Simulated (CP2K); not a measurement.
# A workflow on CH4Al (SMILES [CH3][AlH]), part 2 of 2

CP2K 2026.2. The steps go on from the part before.

## Step 3: Vibrational wavenumbers at GFN1-xTB (run 2)

The input, molecule.xyz:

```xyz
6

C      7.026529     6.969818     6.923603
Al     8.265537     8.165749     8.174544
H      6.119565     6.945329     7.543565
H      7.378885     5.947181     6.764334
H      6.785300     7.413943     5.954092
H      7.395734     8.633020     9.627591
```

The input, mol.inp:

```
&GLOBAL
    PROJECT_NAME mol
    RUN_TYPE VIBRATIONAL_ANALYSIS
    PRINT_LEVEL LOW
&END GLOBAL
&FORCE_EVAL
    METHOD QS
    &DFT
        MULTIPLICITY 2
        UNRESTRICTED_KOHN_SHAM T
        &QS
            METHOD XTB
            EPS_DEFAULT 1.0E-10
            &XTB
                GFN_TYPE 1
                CHECK_ATOMIC_CHARGES F
            &END XTB
        &END QS
        &POISSON
            PERIODIC NONE
            POISSON_SOLVER ANALYTIC
        &END POISSON
        &SCF
            SCF_GUESS ATOMIC
            EPS_SCF 1.0E-08
            MAX_SCF 100
            &DIAGONALIZATION
                ALGORITHM STANDARD
            &END DIAGONALIZATION
            &MIXING
                METHOD DIRECT_P_MIXING
                ALPHA 0.4
            &END MIXING
        &END SCF
        &PRINT
            &MOMENTS
                PERIODIC F
                REFERENCE COM
                MAX_MOMENT 1
            &END MOMENTS
            &MULLIKEN OFF
            &END MULLIKEN
            &HIRSHFELD OFF
            &END HIRSHFELD
        &END PRINT
    &END DFT
    &SUBSYS
        &CELL
            ABC 14.1 14.7 15.7
            PERIODIC NONE
        &END CELL
        &TOPOLOGY
            COORD_FILE_NAME molecule.xyz
            COORD_FILE_FORMAT XYZ
            &CENTER_COORDINATES
            &END CENTER_COORDINATES
        &END TOPOLOGY
    &END SUBSYS
&END FORCE_EVAL
&VIBRATIONAL_ANALYSIS
    DX 0.005
    INTENSITIES T
    NPROC_REP 1
    &PRINT
        &PROGRAM_RUN_INFO ON
        &END PROGRAM_RUN_INFO
    &END PRINT
&END VIBRATIONAL_ANALYSIS
```

Command:

```bash
$ OMP_NUM_THREADS=1 cp2k.psmp -i mol.inp > mol.out 2>&1
```

Output, cut to the lines that bear on the results:

```text
CP2K| version string:                                       CP2K version 2026.2
[...]
 GLOBAL| Method name                                                        CP2K
[...]
 GLOBAL| Run type                                           VIBRATIONAL_ANALYSIS
[...]
                             - Atoms:                                          6
[...]
                             - Spherical basis functions:                     21
[...]
  Dipole moment [Debye]
    X=   -0.00150373 Y=   -0.00638933 Z=   -0.02137309     Total=     0.02235831
 VIB|
[...]
 VIB|Frequency (cm^-1) -1.2189845061E+02    3.2449969030E+02    3.7926884931E+02
 VIB|IR int (KM/Mole)   1.7184581969E+01    4.6373609477E+00    5.6128915111E+00
[...]
 VIB|Frequency (cm^-1)  1.3157566094E+03    1.4006808225E+03    1.4138309267E+03
 VIB|IR int (KM/Mole)   1.6550826278E+02    1.1154877834E+00    9.3992873808E-01
[...]
 VIB|Frequency (cm^-1)  2.9187721231E+03    2.9850841116E+03    3.0056897303E+03
 VIB|IR int (KM/Mole)   3.0989767191E+00    3.4469460511E+00    4.3471274616E+00
[...]
```

Wall time 2.5 s (1 thread of Arm Neoverse N1, shared host); peak memory 0.16 GiB.

## Step 4: What came out

This closing draws on all 2 parts.

| quantity | value |
| --- | --- |
| run 1, GFN1-xTB: total energy at the end | -5.47553 Eh |
| run 1, GFN1-xTB: dipole moment (from atomic charges alone) | 1.43 D |
| run 1, GFN1-xTB: dispersion energy | -2.94 kJ/mol |
| run 2, GFN1-xTB: lowest harmonic wavenumber | 122i cm⁻¹ (imaginary) |
| run 2, GFN1-xTB: highest harmonic wavenumber | 3006 cm⁻¹ |

**Reading.** The dipole (run 1, GFN1-xTB) comes from point charges on the atoms alone, without atomic dipoles, so it is partial. The optimisation (run 1, GFN1-xTB) took 14 steps and changed the energy by -0.225 eV. 1 mode is imaginary (lowest 122i cm⁻¹): a first-order saddle point.
